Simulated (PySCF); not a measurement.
Gas-phase reaction: AlCl2NH2 + 2 H2 ⇌ AlH3 + NH3 + Cl2

Computed with PySCF (xtb for GFN2) and rigid-rotor harmonic-oscillator thermochemistry at 1 bar. † marks an energy on the PBE0/def2-TZVP geometry and frequencies; other levels use their own. MP2 and CCSD(T) freeze the core. All species are closed-shell singlets. B3LYP is the form with VWN-RPA correlation. AlCl2NH2, AlH3: computed as isolated molecules; such fragments, hydroxides, amides, oligomers or adducts are transient or little studied in the gas. MP2 isn't extrapolated to the basis-set limit; its ΔH°(298 K) is 606.8 kJ in def2-SVP and 603.2 kJ in def2-TZVPP. CCSD(T) isn't extrapolated to the basis-set limit; its ΔH°(298 K) is 574.3 kJ in def2-SVP and 572.6 kJ in def2-TZVPP. The harmonic model lacks anharmonicity and excited electronic states, which grow with temperature; levels with a mode under 35 cm⁻¹ are left out.

| level | ΔE electronic, kJ | ΔH°(298 K), kJ | ΔS°(298 K), J/K | ΔG°(1600 K), kJ |
|---|---|---|---|---|
| B3LYP/def2-TZVP† | 542 | 549 | 39 | 520 |
| CCSD(T)/def2-SVP† | 567 | 574 | 39 | 546 |
| GFN2-xTB | 374 | 388 | 33 | 369 |
| M06-2X/def2-TZVP† | 591 | 598 | 39 | 569 |
| MP2/def2-SVP† | 599 | 607 | 39 | 578 |
| PBE0/def2-TZVP | 547 | 554 | 39 | 526 |
ΔH° is lowest at GFN2-xTB and highest at MP2/def2-SVP†. No reference value is set beside these.
